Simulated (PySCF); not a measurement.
**N2H (dinitrogen monohydride): UPBE/def2-TZVPPD**

Aim: the vertical doublet–quartet gap of N2H (dinitrogen monohydride) at UPBE/def2-TZVPPD, from 2 runs. The job is set up through a Python script.

The results are computed with PySCF 2.14.0.

1 further run of the same task is left out (set aside as unsound or not needed).

## Step 1: The molecule

The species is N2H (3 atoms), meant as a doublet with charge 0. As SMILES, `[N]=N`. The coordinates come from a PBE0-D4/def2-TZVP relaxation.

Bond lengths: N1–N2 1.165 Å, N2–H3 1.057 Å. Angles: N1–N2–H3 117.5°.

## Step 2: A single-point energy at UPBE/def2-TZVPPD

The input, run.py:

```python
from pyscf import gto, dft

mol = gto.M(
    atom=[
    ('N', (0.710530, -0.606720, 0.326180)),
    ('N', (-0.268660, -0.217710, -0.170100)),
    ('H', (-0.441870, 0.824430, -0.156080)),
],
    basis='def2-tzvppd',
    spin=1,
    max_memory=1860,
    verbose=3,
)

calc0 = dft.UKS(mol)
calc0.xc = 'pbe'
calc0.grids.level = 5
calc0.conv_tol = 1e-10
calc0.kernel()
if not calc0.converged:
    calc0 = calc0.newton().run(calc0.mo_coeff, calc0.mo_occ)

e_final = calc0.e_tot
print(f'total energy: {e_final:.8f} hartree')
```

Command:

```sh
$ OMP_NUM_THREADS=1 python run.py
```

The program printed:

```text
converged SCF energy = -109.958226353095  <S^2> = 0.75313915  2S+1 = 2.0031367
total energy: -109.95822635 hartree
```

Run time: 9.9 s. Hardware: 1 thread of Arm Neoverse V2, shared host; peak memory 0.44 GiB.

## Step 3: The quartet

The input, input.py:

```python
from pyscf import gto, dft

mol = gto.M(
    atom='''
N      1.342707    -1.146535     0.616391
N     -0.507694    -0.411412    -0.321442
H     -0.835013     1.557947    -0.294948
''',
    basis='def2-tzvppd',
    max_memory=1860,
    verbose=4,
    charge=0,
    spin=3,
    unit='bohr',
)

mf = dft.UKS(mol)
mf.xc = 'pbe'
mf.conv_tol = 1e-10
mf.grids.level = 5
mf.kernel()
if not mf.converged:
    mf = mf.newton().run(mf.mo_coeff, mf.mo_occ)

etot = mf.e_tot
print('E(%s) = %.9f' % ('PBE', etot))
```

Command:

```sh
$ OMP_NUM_THREADS=1 python input.py
```

The program printed:

```text
PySCF version 2.14.0

[INPUT] num. atoms = 3
[INPUT] num. electrons = 15
[INPUT] charge = 0
[INPUT] spin (= nelec alpha-beta = 2S) = 3
[INPUT] symmetry False subgroup None
[INPUT] Mole.unit = bohr
[INPUT] Symbol           X                Y                Z      unit          X                Y                Z       unit  Magmom
[INPUT]  1 N      0.710529945343  -0.606720193522   0.326180070216 AA    1.342707000000  -1.146535000000   0.616391000000 Bohr   0.0
[INPUT]  2 N     -0.268660094921  -0.217709854699  -0.170099781033 AA   -0.507694000000  -0.411412000000  -0.321442000000 Bohr   0.0
[INPUT]  3 H     -0.441869850422   0.824430048221  -0.156079760006 AA   -0.835013000000   1.557947000000  -0.294948000000 Bohr   0.0

nuclear repulsion = 27.71968585865
number of shells = 33
number of NR pGTOs = 123
number of NR cGTOs = 91
basis = def2-tzvppd
ecp = {}

[... 37 lines left out ...]
[... the frontier-level lines of each cycle are left out ...]
[... 5 lines left out ...]
[... 5 lines left out ...]
[... 5 lines left out ...]
[... 5 lines left out ...]
[... 5 lines left out ...]
[... 5 lines left out ...]

cycle= 7 E= -109.732510289831  delta_E= -2.89e-06  |g|= 0.000987  |ddm|= 0.00155


cycle= 8 E= -109.732510670314  delta_E= -3.8e-07  |g|= 0.000405  |ddm|= 0.000536


cycle= 9 E= -109.732510734524  delta_E= -6.42e-08  |g|= 0.000143  |ddm|= 0.000272


cycle= 10 E= -109.73251074382  delta_E= -9.3e-09  |g|= 9.28e-06  |ddm|= 0.00012


cycle= 11 E= -109.732510743843  delta_E= -2.25e-11  |g|= 7.99e-06  |ddm|= 1.46e-05


Extra cycle  E= -109.732510743532  delta_E= 3.11e-10  |g|= 2.68e-05  |ddm|= 2.43e-05
converged SCF energy = -109.732510743532  <S^2> = 3.7548313  2S+1 = 4.0024149
E(PBE) = -109.732510744
```

It took 9.9 s on 1 thread of Arm Neoverse V2, shared host; peak memory 0.44 GiB.

## Step 4: Results

Level: UPBE/def2-TZVPPD.

| quantity | value |
| --- | --- |
| doublet: total energy | -109.95823 Eh |
| doublet: dipole moment | 1.80 D |
| doublet: HOMO energy (highest over α and β) | -4.71 eV |
| doublet: LUMO energy (lowest over α and β) | -2.99 eV |
| doublet: ⟨S²⟩ | 0.753 |
| quartet: total energy | -109.73251 Eh |
| quartet: dipole moment | 1.04 D |
| quartet: HOMO energy (highest over α and β) | -3.27 eV |
| quartet: ⟨S²⟩ | 3.755 |
| vertical energy of the quartet above the doublet | 6.142 eV |

What this shows: At this shape the quartet lies 6.14 eV (593 kJ/mol) above the doublet. Mulliken charges (doublet) run from -0.15 on N1 to +0.15 on H3; in a basis this large or diffuse they mean little. Mulliken charges (quartet) run from -0.11 on N1 to +0.14 on H3; in a basis this large or diffuse they mean little.
